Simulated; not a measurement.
Program: an electronic-structure code.

Input:

```yaml
crystal:
  periodic: [false, false, false]
  atoms:
    - { symbol: "N", position_ang: [-0.793433, 0.063712, 1.404999] }
    - { symbol: C, position_ang: [-0.562741, -0.950152, 0.305832] }
    - { symbol: O, position_ang: [-0.237915, -0.291015, -0.949105] }
    - { symbol: C, position_ang: [1.032472, 0.433486, -0.758594] }
    - { symbol: O, position_ang: [1.214696, 1.317431, -1.884857] }
    - { symbol: H, position_ang: [-1.755978, 0.460638, 1.244147] }
    - { symbol: H, position_ang: [-0.896205, -0.492741, 2.293596] }
    - { symbol: H, position_ang: [-1.45652, -1.573876, 0.08167] }
    - { symbol: H, position_ang: [0.255598, -1.620111, 0.652309] }
    - { symbol: H, position_ang: [1.89827, -0.27021, -0.762541] }
    - { symbol: H, position_ang: [0.997769, 0.96286, 0.226629] }
    - { symbol: H, position_ang: [0.380888, 1.904877, -1.819886] }
magnetization:
  spin_polarized: true
  initial_magnetization: 1
basis:
  gaussian: { orbitals: STO-3G }
hamiltonian:
  xc: cam_b3lyp
  dispersion: d4
md:
  timestep: 0.25
  n_steps: 25
  ensemble: nve
  temperature: 200.0
  initial_velocities: maxwell_boltzmann
  seed: 299454
  masses: [{ species: H, mass: 3.016 }]
scf:
  lower_state_search: "off"
```

Command:

```bash
$ dft run input.yaml --threads 1 --pin off --max-ram 2048MiB --backend cpu --events-out ev --progress --plain --runs-dir out
```

Question: What does the program answer?

Answer: The program refused the input.

```
Error: a molecule whose nuclei and cores have a total charge of 42 cannot have a net charge of 0 together with 1 unpaired electrons
```

The CAM-B3LYP-D4/STO-3G dynamics run behind this (12 atoms in its input) lasted 0.05 s of wall time on one thread of Intel Xeon at 2.5 GHz (Skylake/Cascade Lake). The host was shared, and the program was a development build.
